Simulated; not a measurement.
**Molecular dynamics of CH4O + CO**

Input file:

```yaml
crystal:
  periodic: [false, false, false]
  atoms:
    - { symbol: C, position_ang: [-0.593058, -0.021962, -0.926485] }
    - { symbol: O, position_ang: [0.409832, 0.769609, -0.320046] }
    - { symbol: H, position_ang: [-1.54149, 0.51356, -0.776439] }
    - { symbol: H, position_ang: [-0.681964, -1.021465, -0.457844] }
    - { symbol: H, position_ang: [-0.431621, -0.145928, -2.015016] }
    - { symbol: H, position_ang: [1.254408, 0.298464, -0.453383] }
    - { symbol: C, position_ang: [0.499889, -0.545947, 2.125891] }
    - { symbol: O, position_ang: [1.084004, 0.15367, 2.823323] }
magnetization:
  spin_polarized: true
basis:
  gaussian: { orbitals: "6-31G*" }
hamiltonian:
  xc: pbe
  dispersion: d4
md:
  timestep: 4.0
  n_steps: 40
  ensemble: nve
  temperature: 1000.0
  initial_velocities: maxwell_boltzmann
  seed: 557710
```

Launched with:

```bash
$ dft run input.yaml --threads 2 --pin off --max-ram 3072MiB --backend cpu --events-out ev --progress --plain --runs-dir out
```

It starts from a partly relaxed structure (largest force component 0.30 eV/Å).

Output, in part (step lines, the closing report, with atoms numbered from 0):

```
md step     0: t =     0.00 fs  T =  1000.0 K  F+E_penalty+E_count = -6224.86716758 eV  E_kin = 0.775560 eV  conserved = -6224.09160759 eV  (29 SCF iters)
md step    33: t =   132.00 fs  T = 386715.1 K  F+E_penalty+E_count = -6197.44221194 eV  E_kin = 299.920739 eV  conserved = -5896.75272946 eV  (751 SCF iters)
md step    34: t =   136.00 fs  T = 408261.2 K  F+E_penalty+E_count = -6194.32111417 eV  E_kin = 316.631081 eV  conserved = -5876.92129022 eV  (1442 SCF iters)
md step    35: t =   140.00 fs  T = 403560.7 K  F+E_penalty+E_count = -6191.52499688 eV  E_kin = 312.985540 eV  conserved = -5877.77071366 eV  (599 SCF iters)
md step    36: t =   144.00 fs  T = 402647.7 K  F+E_penalty+E_count = -6190.92759860 eV  E_kin = 312.277439 eV  conserved = -5877.88141665 eV  (735 SCF iters)
md step    37: t =   148.00 fs  T = 402450.7 K  F+E_penalty+E_count = -6190.79795581 eV  E_kin = 312.124684 eV  conserved = -5877.90452823 eV  (786 SCF iters)
md step    38: t =   152.00 fs  T = 402386.8 K  F+E_penalty+E_count = -6190.75228378 eV  E_kin = 312.075127 eV  conserved = -5877.90841305 eV  (1090 SCF iters)
md step    39: t =   156.00 fs  T = 402349.1 K  F+E_penalty+E_count = -6190.72359004 eV  E_kin = 312.045846 eV  conserved = -5877.90900012 eV  (1268 SCF iters)
[... lines left out ...]
md step    40: t =   160.00 fs  T = 402323.1 K  F+E_penalty+E_count = -6190.70304542 eV  E_kin = 312.025694 eV  conserved = -5877.90860783 eV  (6991 SCF iters)
Total energy: -6190.70316423 eV, -227.5041450761 hartree
Atom 0 at     9.571599     3.230301    10.930919 Å, force    -0.000008     0.000026    -0.000024 eV/Å
Atom 1 at     4.226215    -0.626460     0.876900 Å, force    -0.043199     0.055474    -0.006644 eV/Å
Atom 2 at   -58.087141    24.945855    18.709262 Å, force     0.000004     0.000005     0.000002 eV/Å
Atom 3 at   -61.609312   -74.150671    82.534610 Å, force    -0.000001     0.000005     0.000001 eV/Å
Atom 4 at  -136.120717    79.064679  -216.466942 Å, force     0.000000     0.000006     0.000002 eV/Å
Atom 5 at    58.699330   -32.466989   -25.838767 Å, force    -0.000001     0.000000    -0.000000 eV/Å
Atom 6 at     0.423068    -4.587840     3.315251 Å, force     0.001069     0.001333    -0.000793 eV/Å
Atom 7 at     2.025288     2.284411     0.485889 Å, force     0.042137    -0.056850     0.007457 eV/Å
Dipole moment:     0.046952    -0.072122     0.183839 e Å
```

The steps, from the saved trajectory:

| time (fs) | T (K) | potential energy less start (eV) | conserved less start (meV/atom) |
| --- | --- | --- | --- |
| 0 | 1000 | 0.000 | 0.00 |
| 4 | 3977 | 1.252 | 445.07 |
| 8 | 17521 | 6.345 | 2394.75 |
| 12 | 29109 | 7.546 | 3668.30 |
| 16 | 30951 | 9.287 | 4064.46 |
| 20 | 29391 | 11.547 | 4195.83 |
| 24 | 31153 | 11.778 | 4395.43 |
| 28 | 91430 | 20.260 | 11299.34 |
| 32 | 335178 | 18.968 | 34767.93 |
| 36 | 388750 | 18.133 | 39857.05 |
| 40 | 387690 | 18.942 | 39855.43 |
| 44 | 386672 | 19.777 | 39861.17 |
| 48 | 386144 | 20.195 | 39862.14 |
| 52 | 385916 | 20.235 | 39845.02 |
| 56 | 385231 | 20.802 | 39849.43 |
| 60 | 384323 | 21.522 | 39851.47 |
| 64 | 383414 | 22.084 | 39833.58 |
| 68 | 382556 | 22.870 | 39848.72 |
| 72 | 381457 | 23.457 | 39815.54 |
| 76 | 380152 | 24.831 | 39860.69 |
| 80 | 380562 | 24.273 | 39830.74 |
| 84 | 380873 | 24.127 | 39842.65 |
| 88 | 381505 | 23.574 | 39834.88 |
| 92 | 381067 | 24.660 | 39928.04 |
| 96 | 382278 | 23.253 | 39965.71 |
| 100 | 380595 | 24.656 | 39978.00 |
| 104 | 380836 | 24.464 | 39977.34 |
| 108 | 382760 | 22.815 | 39957.69 |
| 112 | 383066 | 23.260 | 40042.95 |
| 116 | 382673 | 23.580 | 40044.92 |
| 120 | 380056 | 25.738 | 40060.92 |
| 124 | 380130 | 25.716 | 40065.41 |
| 128 | 382962 | 23.183 | 40023.26 |
| 132 | 386715 | 27.425 | 40917.36 |
| 136 | 408261 | 30.546 | 43396.29 |
| 140 | 403561 | 33.342 | 43290.11 |
| 144 | 402648 | 33.940 | 43276.27 |
| 148 | 402451 | 34.069 | 43273.38 |
| 152 | 402387 | 34.115 | 43272.90 |
| 156 | 402349 | 34.144 | 43272.83 |
| 160 | 402323 | 34.164 | 43272.88 |

The run went to its last step. The conserved energy changed by up to 43000 meV per atom, so the integration failed: the time step of 4 fs is too long for the fastest motions that this run met, and the later frames carry no physical meaning.

Parted: C1–O2 1.41 → 12.02 Å, C1–H3 1.10 → 71.48 Å, C1–H4 1.11 → 127.21 Å, C1–H5 1.11 → 280.51 Å, O2–H6 0.98 → 68.52 Å, C7–O8 1.15 → 7.60 Å. It ends as C + C + H + H + H + H + O + O. Pairs count as bonded within 1.25 times the sum of covalent radii (0.12 Å more for H–H).

Last frame:

```xyz
8
Properties=species:S:1:pos:R:3
C 9.572 3.230 10.931
O 4.226 -0.626 0.877
H -58.087 24.946 18.709
H -61.609 -74.151 82.535
H -136.121 79.065 -216.467
H 58.699 -32.467 -25.839
C 0.423 -4.588 3.315
O 2.025 2.284 0.486
```

Time of the run: 11 min on 2 threads of Arm Neoverse V1 (shared host), peak memory 0.15 GiB.
